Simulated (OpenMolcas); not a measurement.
# BHCl (SMILES [BH]Cl): levels of theory compared

Wanted: a comparison of 3 runs (UM06-2X/STO-3G, UPBE0/STO-3G, ROMP2/STO-3G) of BHCl. 

The calculation is run with OpenMolcas 26.06.

## (1) The structure to begin with

BHCl: 3 atoms, total charge 0, spin state doublet. As SMILES, `[BH]Cl`. The B1–H3 distance was set to 2.048 Å, away from the relaxed value. At this shape a bond of the SMILES string is far longer than usual.

Bond lengths: B1–Cl2 1.662 Å.

## (2) A single-point energy at UM06-2X/STO-3G (run 1)

input.xyz reads:

```xyz
3

B      0.839270    -0.561872     0.382606
Cl     1.674450     0.740198     0.990306
H     -0.966200    -0.355340    -0.562680
```

test.inp reads:

```
* BClH Kohn-Sham DFT

&GATEWAY
  BasLib
  $CurrDir
  Coord
  input.xyz
  Basis
  STO-3G
  Group
  NoSym

&SEWARD
  GridInput
  Grid=UltraFine
  End of Grid

&SCF
  UHF
  Spin
  2
  KSDFT
  M062X
  Thresholds
  1e-10 1e-07 1e-07 1e-05
  PrOrbitals
  1 1
```

The basis set STO-3G is read from a file made from the Basis Set Exchange's data (not shown).

On the command line:

```
$ export MOLCAS_MEM=1860
$ pymolcas test.inp > test.log
```

The program printed:

```text
--- Start Module: gateway ---
[...]
--- Stop Module: gateway /rc=_RC_ALL_IS_WELL_ ---
--- Start Module: seward ---
[...]
      Basis functions           15
--- Stop Module: seward /rc=_RC_ALL_IS_WELL_ ---
--- Start Module: scf ---
[...]
       Convergence after  16 Iterations
[...]
::    Total KS-DFT energy                            -480.1216520040
[...]
      Total spin, S                                     0.5535478889
[...]
      Total electronic charge=   23.000000
      Total            charge=   -0.000000
[...]
      Dipole Moment (debye):
      Origin of the operator (angstrom)=    1.4221    0.4116    0.8146
                   X=  2.0664E-01               Y= -1.2325E-01               Z=  9.6040E-02           Total=  2.5906E-01
      Quadrupole Moment (debye*angstrom):
[...]
--- Stop Module: scf /rc=_RC_ALL_IS_WELL_ ---
[...]
```

Run time: 6 s. Hardware: 1 thread of Arm Neoverse V1, shared host; peak memory 0.37 GiB.

## (3) The energy at UPBE0/STO-3G (run 2)

input.xyz is that of step 2.

test.input reads:

```
&GATEWAY
 BASLIB=$CurrDir
 COORD=input.xyz
 BASIS=STO-3G
 GROUP=NoSym

&SEWARD
 GRIDINPUT
 Grid=UltraFine
 End of Grid

&SCF
 UHF
 SPIN=2
 KSDFT=PBE0
 THRESHOLDS=1e-10 1e-07 1e-07 1e-05
 PRORBITALS=1 1
```

The basis set STO-3G is read from a file made from the Basis Set Exchange's data (not shown).

On the command line:

```
$ export MOLCAS_MEM=1860
$ pymolcas test.input > test.log
```

The program printed:

```text
--- Start Module: gateway ---
[...]
--- Stop Module: gateway /rc=_RC_ALL_IS_WELL_ ---
--- Start Module: seward ---
[...]
      Basis functions           15
--- Stop Module: seward /rc=_RC_ALL_IS_WELL_ ---
--- Start Module: scf ---
[...]
       Convergence after  15 Iterations
[...]
::    Total KS-DFT energy                            -479.9372078021
[...]
      Total spin, S                                     0.5562997596
[...]
      Total electronic charge=   23.000000
      Total            charge=   -0.000000
[...]
      Dipole Moment (debye):
      Origin of the operator (angstrom)=    1.4221    0.4116    0.8146
                   X=  2.3906E-01               Y= -6.0944E-02               Z=  1.2107E-01           Total=  2.7482E-01
      Quadrupole Moment (debye*angstrom):
[...]
--- Stop Module: scf /rc=_RC_ALL_IS_WELL_ ---
[...]
```

Run time: 4.5 s. Hardware: 1 thread of Arm Neoverse V1, shared host; peak memory 0.37 GiB.

## (4) A single-point energy at ROMP2/STO-3G (run 3)

input.xyz is that of step 3.

test.inp reads:

```
&GATEWAY
  BASLIB=$CurrDir
  COORD=input.xyz
  BASIS=STO-3G
  GROUP=NoSym

&SEWARD

&SCF
  UHF
  SPIN=2
  THRESHOLDS=1e-10 1e-07 1e-07 1e-05
  PRORBITALS=1 1

&RASSCF
  FILEORB=$Project.UnaOrb
  SPIN=2
  NACTEL=1 0 0
  INACTIVE=11
  RAS2=1
  OUTORBITALS=Canonical
  ORBLISTING=Nothing

&CASPT2
  IPEA=0.0
  FROZEN=6
```

The basis set STO-3G is read from a file made from the Basis Set Exchange's data (not shown).

On the command line:

```
$ export MOLCAS_MEM=1860
$ pymolcas test.inp > test.log
```

The program printed:

```text
--- Start Module: gateway ---
[...]
--- Stop Module: gateway /rc=_RC_ALL_IS_WELL_ ---
[...]
      Basis functions           15
[...]
       Convergence after  17 Iterations
[...]
::    Total SCF energy                               -479.3315458523
[...]
      Total spin, S                                     0.6576459293
[...]
--- Start Module: rasscf ---
[...]
      Number of active orbitals                  1
[...]
      Spin quantum number                      0.5
[...]
      Active orbitals                            1
[...]
      Number of CSFs                             1
[...]
      Number of root(s) required                 1
[...]
      Convergence after 11 iterations
[...]
      printout of CI-coefficients larger than  0.05 for root  1
      energy=    -479.307569
      conf/sym  1     Coeff  Weight
             1  u   1.00000 1.00000
      Natural orbitals and occupation numbers for root  1
      sym 1:   1.000000
      ************************************************************************************************************************
      *                                                    Final results                                                     *
[...]
::    RASSCF root number  1 Total energy:   -479.30756863
[...]
      Total electronic charge=   23.000000
      Total            charge=   -0.000000
[...]
      Dipole Moment (debye):
      Origin of the operator (angstrom)=    1.4221    0.4116    0.8146
                   X=  3.2341E-02               Y=  5.3117E-02               Z=  2.3861E-02           Total=  6.6609E-02
      Quadrupole Moment (debye*angstrom):
[...]
--- Stop Module: rasscf /rc=_RC_ALL_IS_WELL_ ---
--- Start Module: caspt2 ---
[...]
      E2 (Variational):          -0.0444433272
      Total energy:            -479.3520119529
[...]
      Reference weight:           0.96440
[...]
::    CASPT2 Root  1     Total energy:   -479.35201195
[...]
```

Wall time 2.6 s (1 thread of Arm Neoverse V1, shared host); peak memory 0.37 GiB.

## (5) All runs side by side

| run | level | integration grid | frozen core orbitals | energy (Eh) | dipole moment (D) | HOMO energy (eV) | LUMO energy (eV) | wall time |
| --- | --- | --- | --- | --- | --- | --- | --- | --- |
| 1 | UM06-2X/STO-3G | UltraFine | – | -480.121652 | 0.26 | -5.42 | 2.07 | 6 s |
| 2 | UPBE0/STO-3G | UltraFine | – | -479.937208 | 0.27 | -4.37 | 1.05 | 4.5 s |
| 3 | ROMP2/STO-3G | – | 6 | -479.352012 | – | – | – | 2.6 s |

## (6) Summary of results

| quantity | value |
| --- | --- |
| run 3: total energy | -479.35201 Eh |

**Reading.** Totals of different functionals can't be ranked against each other. In runs 1, 2, 3 the basis is minimal, so the values are rough. Spin contamination of the reference: run 2 ⟨S²⟩ = 0.87, run 1 ⟨S²⟩ = 0.86. All runs together took 13 s, the longest 6 s.
